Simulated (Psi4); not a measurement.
# C3H2O (SMILES O=c1cc1): PBE0/cc-pVTZ (sweep point 3)

What is the vertical singlet–triplet gap of C3H2O at PBE0/cc-pVTZ (sweep point 3)? Input form: a Python script.

The results are computed with Psi4 1.11.

## (1) The system as given

C3H2O: 6 atoms, total charge 0, spin state singlet. As SMILES, `O=c1cc1`. Geometry: relaxed at PBE0-D4/def2-TZVP.

Bond lengths: O1–C2 1.196 Å, C2–C3 1.424 Å, C2–C4 1.424 Å, C3–C4 1.339 Å, C3–H5 1.083 Å, C4–H6 1.083 Å. Angles: O1–C2–C3 152.0°, O1–C2–C4 152.0°, C3–C2–C4 56.1°, C2–C3–C4 62.0°, C2–C4–C3 62.0°, C2–C3–H5 154.0°, C4–C3–H5 144.1°, C2–C4–H6 154.0°, C3–C4–H6 144.1°.

## (2) A single-point energy at PBE0/cc-pVTZ (sweep point 3)

Input file run.py:

```python
import psi4

psi4.set_memory(1600000000)
psi4.set_num_threads(1)
psi4.core.set_output_file('c3h2o.out', False)

geom = psi4.geometry("""
O     -0.03667958    -3.51632678     1.60968761
C     -0.01523119    -1.46062601     0.66862290
C      1.11323766     0.43348428    -0.87356370
C     -1.09868677     0.96357135     0.23404258
H      2.57327786     1.17769622    -2.09857866
H     -2.53589908     2.40220095     0.45982706
units au
symmetry c1
""")

options = {'puream': True, 'scf_type': 'pk', 'dft_radial_points': 99, 'dft_spherical_points': 590}
psi4.set_options(options)

e, wfn = psi4.energy('pbe0/cc-pVTZ', return_wfn=True)
print(f'pbe0/cc-pVTZ energy: {e:.10f} Eh')
```

The run is started by

```console
$ python run.py
```

c3h2o.out:

```text
[...]
  Running in c1 symmetry.
[...]
  Nuclear repulsion =   96.039462989063168
[...]
  Multiplicity = 1
[...]
  Nalpha       = 14
  Nbeta        = 14
[...]
    Number of basis functions: 148
[...]
   @RKS iter   1:  -190.29074970397917   -1.82838e-01   4.65493e-03 ADIIS/DIIS
[...]
   @RKS iter   8:  -190.49447699637551   -9.29339e-09   2.65920e-07 DIIS
[...]
    Orbital Energies [Eh]
    ---------------------
    Doubly Occupied:
       1A    -19.187827     2A    -10.332362     3A    -10.288968
       4A    -10.288050     5A     -1.070754     6A     -0.949820
       7A     -0.625213     8A     -0.606040     9A     -0.490003
      10A     -0.453140    11A     -0.443495    12A     -0.406740
      13A     -0.319797    14A     -0.256240
[...]
  @RKS Final Energy:  -190.49447699637551
   => Energetics <=
    Nuclear Repulsion Energy =             96.0394629890631677
    One-Electron Energy =                -447.8879601856229442
    Two-Electron Energy =                 180.5909603583638443
    DFT Exchange-Correlation Energy =     -19.2369401581795714
    Empirical Dispersion Energy =           0.0000000000000000
    VV10 Nonlocal Energy =                  0.0000000000000000
    Total Energy =                       -190.4944769963755107
[...]
 Multipole Moments:
 ------------------------------------------------------------------------------------
     Multipole            Electronic (a.u.)      Nuclear  (a.u.)        Total (a.u.)
 ------------------------------------------------------------------------------------
 L = 1.  Multiply by 2.5417464519 to convert [e a0] to [Debye]
 Dipole X            :         -0.0132125            0.0287115            0.0154990
 Dipole Y            :         -1.2658431            2.7504424            1.4845993
 Dipole Z            :          0.5794545           -1.2590672           -0.6796127
 Magnitude           :                                                    1.6328346
[...]
```

On the terminal:

```text
pbe0/cc-pVTZ energy: -190.4944769964 Eh
```

It took 39 s on 1 thread of Intel Xeon at 2.70GHz, shared host; peak memory 1.3 GiB.

## (3) The triplet, same level

Input file c3h2o.py:

```python
import psi4

psi4.set_memory('1600 MB')
psi4.set_num_threads(1)
psi4.set_output_file('psi4.out', False)

mol = psi4.geometry("""
0 3
O     -0.03667958    -3.51632678     1.60968761
C     -0.01523119    -1.46062601     0.66862290
C      1.11323766     0.43348428    -0.87356370
C     -1.09868677     0.96357135     0.23404258
H      2.57327786     1.17769622    -2.09857866
H     -2.53589908     2.40220095     0.45982706
units au
symmetry c1
""")

options = {'basis': 'cc-pVTZ', 'reference': 'uks', 'puream': True, 'scf_type': 'pk', 'dft_radial_points': 99, 'dft_spherical_points': 590, 'maxiter': 100}
psi4.set_options(options)

E = psi4.energy("pbe0")
print(f'pbe0 energy: {E:.10f} Eh')
for k, v in sorted(psi4.core.scalar_variables().items()):
    print(f'{k:45s} {v:18.10f}')
```

The run is started by

```console
$ python c3h2o.py
```

psi4.out:

```text
[...]
  Running in c1 symmetry.
[...]
  Nuclear repulsion =   96.039462989063168
[...]
  Multiplicity = 3
[...]
  Nalpha       = 15
  Nbeta        = 13
[...]
    Number of basis functions: 148
[...]
   @UKS iter   1:  -190.11379332896601   -5.88188e-03   4.80614e-03 DIIS/ADIIS
[...]
   @UKS iter   9:  -190.35759883639301   -3.24024e-07   7.01155e-07 DIIS
[...]
   @S^2 Observed:                2.020838563E+00
[...]
    Orbital Energies [Eh]
    ---------------------
    Alpha Occupied:
       1A    -19.312759     2A    -10.372453     3A    -10.259088
       4A    -10.258246     5A     -1.170970     6A     -0.959707
       7A     -0.627135     8A     -0.602879     9A     -0.560250
      10A     -0.515060    11A     -0.499109    12A     -0.408629
      13A     -0.367595    14A     -0.336829    15A     -0.125334
    Alpha Virtual:
      16A      0.010076    17A      0.067177    18A      0.084330
      19A      0.114869    20A      0.159525    21A      0.159925
      22A      0.241214    23A      0.244570    24A      0.265146
      25A      0.319740    26A      0.350363    27A      0.359448
[...]
  @UKS Final Energy:  -190.35759883639301
   => Energetics <=
    Nuclear Repulsion Energy =             96.0394629890631677
    One-Electron Energy =                -447.1154464072012047
    Two-Electron Energy =                 179.9303216481258119
    DFT Exchange-Correlation Energy =     -19.2119370663807878
    Empirical Dispersion Energy =           0.0000000000000000
    VV10 Nonlocal Energy =                  0.0000000000000000
    Total Energy =                       -190.3575988363930094
[...]
 Multipole Moments:
 ------------------------------------------------------------------------------------
     Multipole            Electronic (a.u.)      Nuclear  (a.u.)        Total (a.u.)
 ------------------------------------------------------------------------------------
 L = 1.  Multiply by 2.5417464519 to convert [e a0] to [Debye]
 Dipole X            :         -0.0243052            0.0287115            0.0044063
 Dipole Y            :         -2.3297313            2.7504424            0.4207112
 Dipole Z            :          1.0664755           -1.2590672           -0.1925917
 Magnitude           :                                                    0.4627190
[...]
```

Standard output:

```text
pbe0 energy: -190.3575988364 Eh
CURRENT ENERGY                                   -190.3575988364
CURRENT REFERENCE ENERGY                         -190.3575988364
DD SOLVATION ENERGY                                 0.0000000000
DFT FUNCTIONAL TOTAL ENERGY                      -190.3575988364
DFT TOTAL ENERGY                                 -190.3575988364
DFT VV10 ENERGY                                     0.0000000000
DFT XC ENERGY                                     -19.2119370664
GRID ELECTRONS ALPHA                               14.9999999858
GRID ELECTRONS BETA                                12.9999999893
GRID ELECTRONS TOTAL                               27.9999999751
NUCLEAR REPULSION ENERGY                           96.0394629891
ONE-ELECTRON ENERGY                              -447.1154464072
PCM POLARIZATION ENERGY                             0.0000000000
PE ENERGY                                           0.0000000000
SCF ITERATION ENERGY                             -190.3575988364
SCF ITERATIONS                                      9.0000000000
SCF TOTAL ENERGY                                 -190.3575988364
TWO-ELECTRON ENERGY                               179.9303216481
XC GRID RADIAL POINTS                              99.0000000000
XC GRID SPHERICAL POINTS                          590.0000000000
XC GRID TOTAL POINTS                           333783.0000000000
```

Wall time 55 s (1 thread of Intel Xeon at 2.70GHz, shared host); peak memory 1.3 GiB.

## (4) Results

At PBE0/cc-pVTZ (sweep point 3):

| quantity | value |
| --- | --- |
| singlet: total energy | -190.49448 Eh |
| singlet: dipole moment | 4.15 D |
| singlet: HOMO energy | -6.97 eV |
| singlet: LUMO energy | -1.12 eV |
| singlet: HOMO–LUMO gap | 5.85 eV |
| triplet: total energy | -190.35760 Eh |
| triplet: dipole moment | 1.18 D |
| triplet: HOMO energy (highest over α and β) | -3.41 eV |
| triplet: ⟨S²⟩ | 2.021 |
| vertical energy of the triplet above the singlet | 3.725 eV |

**Reading.** At this shape the triplet lies 3.72 eV (359 kJ/mol) above the singlet.
